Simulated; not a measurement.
## Molecular dynamics of C3H6FN

Input file:

```yaml
crystal:
  periodic: [false, false, false]
  atoms:
    - { symbol: C, position_ang: [-0.515398, 0.635232, 1.193942] }
    - { symbol: C, position_ang: [-0.010137, 0.71055, -0.254158] }
    - { symbol: C, position_ang: [0.76111, -0.383002, -0.763303] }
    - { symbol: "N", position_ang: [-0.028495, -1.356268, -1.175696] }
    - { symbol: F, position_ang: [2.127219, -0.458598, -0.951092] }
    - { symbol: H, position_ang: [-1.379483, 1.296532, 1.319962] }
    - { symbol: H, position_ang: [0.247043, 0.946185, 1.923822] }
    - { symbol: H, position_ang: [-0.834247, -0.380409, 1.458729] }
    - { symbol: H, position_ang: [-0.900106, -0.441568, -0.912776] }
    - { symbol: H, position_ang: [0.331232, 1.707023, -0.539279] }
    - { symbol: H, position_ang: [0.266659, -2.332677, -1.279652] }
basis:
  gaussian: { orbitals: "6-31G" }
hamiltonian:
  xc: b3lyp
  dispersion: d4
md:
  timestep: 0.5
  n_steps: 200
  ensemble: nve
  temperature: 100.0
  initial_velocities: maxwell_boltzmann
  seed: 3357
```

Launched with:

```bash
$ dft run input.yaml --threads 1 --pin off --max-ram 2048MiB --backend cpu --events-out ev --progress --plain --runs-dir out
```

It starts at the highest image of a converged band. Of that band: Neighbouring images differ by up to 2.6 eV, so the band resolves the path poorly. A vibrational analysis at the climbing image gives one clearly imaginary mode, 2061i cm⁻¹: a first-order saddle point.

Output, in part (step lines, the closing report, with atoms numbered from 0):

```
md step     0: t =     0.00 fs  T =   100.0 K  F+E_penalty+E_count = -7410.59925830 eV  E_kin = 0.116334 eV  conserved = -7410.48292430 eV  (27 SCF iters)
md step     1: t =     0.50 fs  T =    98.1 K  F+E_penalty+E_count = -7410.59700888 eV  E_kin = 0.114113 eV  conserved = -7410.48289617 eV  (28 SCF iters)
md step     2: t =     1.00 fs  T =    92.6 K  F+E_penalty+E_count = -7410.59056468 eV  E_kin = 0.107761 eV  conserved = -7410.48280378 eV  (28 SCF iters)
md step     3: t =     1.50 fs  T =    84.8 K  F+E_penalty+E_count = -7410.58136739 eV  E_kin = 0.098690 eV  conserved = -7410.48267702 eV  (28 SCF iters)
md step     4: t =     2.00 fs  T =    76.4 K  F+E_penalty+E_count = -7410.57139705 eV  E_kin = 0.088839 eV  conserved = -7410.48255780 eV  (28 SCF iters)
md step     5: t =     2.50 fs  T =    68.8 K  F+E_penalty+E_count = -7410.56251933 eV  E_kin = 0.080035 eV  conserved = -7410.48248449 eV  (28 SCF iters)
md step     6: t =     3.00 fs  T =    63.1 K  F+E_penalty+E_count = -7410.55588819 eV  E_kin = 0.073412 eV  conserved = -7410.48247572 eV  (24 SCF iters)
md step     7: t =     3.50 fs  T =    59.4 K  F+E_penalty+E_count = -7410.55165845 eV  E_kin = 0.069137 eV  conserved = -7410.48252195 eV  (25 SCF iters)
[... lines left out ...]
Total energy: -7411.76485056 eV, -272.3773343834 hartree
Atom 0 at    -0.696487     0.730976     0.753670 Å, force    -3.103356     0.322211     2.091196 eV/Å
Atom 1 at     0.671868     0.469299     0.434348 Å, force     0.254024     1.234145    -0.203899 eV/Å
Atom 2 at     0.646536    -0.313399    -0.628725 Å, force     4.392646    -1.697475    -0.146269 eV/Å
Atom 3 at     0.045249    -1.494578    -0.908996 Å, force    -2.613475     4.157691     4.572514 eV/Å
Atom 4 at     1.822007    -0.249691    -1.343145 Å, force     1.514477    -0.268050    -1.717518 eV/Å
Atom 5 at    -0.938110     1.754892     0.476220 Å, force    -0.541269     0.277086    -0.202207 eV/Å
Atom 6 at    -1.062583     0.618751     1.792494 Å, force     0.266009    -0.097132    -0.071666 eV/Å
Atom 7 at    -1.243022     0.012823     0.112799 Å, force    -0.999442     0.944093     0.707169 eV/Å
Atom 8 at     0.252337    -2.041127    -1.585864 Å, force     2.196690    -3.975246    -6.163514 eV/Å
Atom 9 at     1.474166     1.192106     0.601851 Å, force    -0.219065    -0.405121    -0.151133 eV/Å
Atom 10 at    -0.627437    -1.853380    -0.304934 Å, force    -1.147240    -0.492203     1.285328 eV/Å
Dipole moment:    -0.393373    -0.322964    -0.004403 e Å
```

The steps, from the saved trajectory:

```
time (fs)  T (K)  potential energy less start (eV)  conserved less start (meV/atom)
        0    100                             0.000                             0.00
        3     63                             0.043                             0.04
        6     50                             0.058                             0.04
        9    172                            -0.082                             0.14
       12    852                            -0.876                            -0.14
       15   1458                            -1.585                            -0.47
       18   1036                            -1.087                             0.14
       21   1372                            -1.484                            -0.36
       24   1395                            -1.505                             0.09
       27   1307                            -1.403                             0.05
       30   1496                            -1.626                            -0.22
       33   1457                            -1.574                             0.36
       36   1419                            -1.535                            -0.12
       39   1196                            -1.274                             0.13
       42   1621                            -1.774                            -0.39
       45   1929                            -2.135                            -0.69
       48   1547                            -1.681                             0.20
       51   2056                            -2.284                            -0.78
       54   2056                            -2.285                            -0.79
       57   1408                            -1.520                             0.18
       60   1606                            -1.756                            -0.40
       63   1476                            -1.603                            -0.25
       66    927                            -0.961                             0.13
       69    984                            -1.031                            -0.28
       72    953                            -0.993                            -0.04
       75    704                            -0.701                             0.06
       78    894                            -0.924                            -0.06
       81   1239                            -1.320                             0.41
       84   1614                            -1.764                            -0.23
       87   1511                            -1.642                            -0.02
       90   1435                            -1.552                             0.12
       93   1412                            -1.531                            -0.48
       96    916                            -0.947                             0.19
       99   1205                            -1.290                            -0.44
```

All steps were run. The conserved energy stayed within 0.83 meV per atom of its start (net change 0.52 meV per atom), so the integration is sound. The kinetic energy rose, since the run started high on the potential surface and went downhill. A run of 0.1 ps of so small a system gives no equilibrium averages. The orbitals stay closed-shell, which can raise the energy where a bond breaks towards radicals; this wasn't checked here. Limits of this set-up: no polarisation functions.

Between its relaxed ends the band would form N4–H9 and break C2–H9. These pairs go: N4–H9 1.29 → 0.89 Å, C2–H9 1.60 → 3.25 Å. In the last frame they stand as after the step (other bonds may differ from the relaxed reactants and products). It ends as one piece, C3H6FN. Pairs count as bonded within 1.25 times the sum of covalent radii (0.12 Å more for H–H).

Last frame:

```xyz
11
Properties=species:S:1:pos:R:3
C -0.697 0.731 0.754
C 0.672 0.469 0.434
C 0.646 -0.313 -0.629
N 0.045 -1.495 -0.909
F 1.822 -0.250 -1.343
H -0.938 1.755 0.476
H -1.063 0.619 1.792
H -1.243 0.013 0.113
H 0.252 -2.041 -1.586
H 1.474 1.192 0.602
H -0.627 -1.853 -0.305
```

Run time: 7 min on 1 thread of Arm Neoverse V2 (shared host), peak memory 0.12 GiB.
